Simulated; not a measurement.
# How far a parabola holds: energy against volume of antifluorite Na2Se

System: antifluorite Na2Se. Method: r²SCAN (PAW). Run with plane-wave cutoff 560 eV, 8×8×8 k mesh, Fermi–Dirac smearing 0.01 eV, scalar-relativistic PAW data made under PBE. The cell has no free parameter but its volume, all volumes share cutoff and mesh, and the runs aren't spin-polarised. Energies are free energies at the run's smearing, counted from the lowest row; static lattice.

```
V (Å³/atom)  E (meV/atom)
-----------  ------------
24.443                  ?
24.963               3.67
25.483               0.89
26.003               0.00
26.523               0.82
27.043               3.17
```

Using a parabola, estimate the missing E at V = 24.443 from the other rows, showing the fit.

With u = V - 26.0, the rows have u = -1.0370, -0.5170, 0.0030, 0.5230, 1.0430. Least squares gives E = 0.001 - 0.2247·u + 3.1620·u². Residuals (row less fit): 0.036, -0.072, 0.000, 0.072, -0.036; standard error 0.081 (degrees of freedom: 2). The fitted curve has its minimum at V = 26.0, where E = 0.00. Its curvature is d²E/dV² = 2 × 3.1620 meV/Å⁶, so B = V0·d²E/dV² × 0.1602 = 26.4 GPa. At the withheld row, u = -1.5570, so E = 0.001 - 0.2247 × (-1.5570) + 3.1620 × (-1.5570)² = 8.016 meV/atom. The calculation gives 8.56 meV/atom, 0.544 meV/atom above the prediction (6.4 % of the range of E in the table). The row lies outside the fitted rows, so this is an extrapolation. From the scatter of the fitted rows alone, a prediction at this place has a standard error of 0.190 meV/atom, so the miss is 2.9 times that.

The residuals are curvature that a parabola lacks, not noise. A solid that stiffens under compression and softens on expansion lies above the parabola at the compressed end and under it at the expanded end, as this row does. A third-order Birch-Murnaghan fit to the whole scan has B0 = 26.2 GPa. Only scans are tabulated whose curvature falls smoothly with volume, and where the parabola meets the shown rows within 5 % of their range and misses the end by 0.1 meV or more.

The program is an electronic-structure code.
